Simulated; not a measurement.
## Structure relaxation of Sn₂Ge

The calculation used DFT PBE, scalar-relativistic, plane waves, PAW. Cutoff 420 eV, Γ-centred k mesh, Gaussian smearing, no spin polarisation in the final step.

Sn₂Ge was placed on the sites of a reported Li2Pt cell (P6/mmm, No. 191), with Ge in place of Pt, Sn in place of Li, at a guessed volume.

```yaml
crystal:
  lattice:
    - [5.02734, 0.00000, 0.00000]
    - [-2.51367, 4.35380, 0.00000]
    - [0.00000, 0.00000, 3.19583]
  atoms:
    - { symbol: Sn, position: [0.33333, 0.66667, 0.50000] }
    - { symbol: Sn, position: [0.66667, 0.33333, 0.50000] }
    - { symbol: Ge, position: [0.00000, 0.00000, 0.00000] }
```

Steps on the 6×6×6 mesh (3 atoms). 5 of 6 steps are shown, and the free energy counts from the last. Trial steps that were taken back and renewals of the plane-wave basis can be among the rows.

| step | ΔF (meV/atom) | V (Å³/atom) | P (GPa) |
| --- | --- | --- | --- |
| 1 | 81.9 | 23.32 | 5.96 |
| 2 | 8.1 | 25.45 | -0.16 |
| 3 | 6.8 | 25.31 | 0.10 |
| 4 | 0.7 | 25.39 | -0.14 |
| 6 | 0.0 | 25.32 | -0.01 |

A final relaxation ran on a 12×12×14 mesh. The relaxed crystal, P6/mmm (No. 191):

```cif
data_structure
_symmetry_space_group_name_H-M 'P6/mmm'
_symmetry_Int_Tables_number 191
_cell_length_a 5.3202
_cell_length_b 5.3202
_cell_length_c 3.1021
_cell_angle_alpha 90.000
_cell_angle_beta 90.000
_cell_angle_gamma 120.000
_cell_volume 76.04
loop_
_atom_site_label
_atom_site_type_symbol
_atom_site_symmetry_multiplicity
_atom_site_Wyckoff_symbol
_atom_site_fract_x
_atom_site_fract_y
_atom_site_fract_z
_atom_site_occupancy
Sn1 Sn 2 d 0.33333 0.66667 0.50000 1
Ge1 Ge 1 a 0.00000 0.00000 0.00000 1
```

| Quantity | Value |
| --- | --- |
| Volume per atom | 25.35 Å³ |
| Density | 6.77 g/cm³ |
| Energy over the elements | 0.24 eV/atom |
| Gap on the 12×12×14 mesh | 0 eV (a metal) |

The zero of energy is the elements' standard structures at the same level; no fitted shifts are applied.

The final run used a 12×12×14 mesh on its 3-atom cell and 0.10 eV smearing. For metals, differences of a few meV/atom aren't resolved.

A structure relaxed within its symmetry needn't be a true minimum.

Time and hardware: 5 timed runs behind this (inputs of 2 to 3 atoms) took 1.4 s to 1.7 min of wall time each (median 6.6 s), on one thread (processor not recorded). For example: PBE single point, 6.6 s; PBE cell relaxation (2 runs), 40 s to 1.7 min each. Launch command of the longest: `dft run input.yaml --threads 1 --pin off --max-ram 2560MiB --backend cpu --events-out ev --progress --plain --runs-dir out`. Each time covers all that its run computed. The program was a development build.
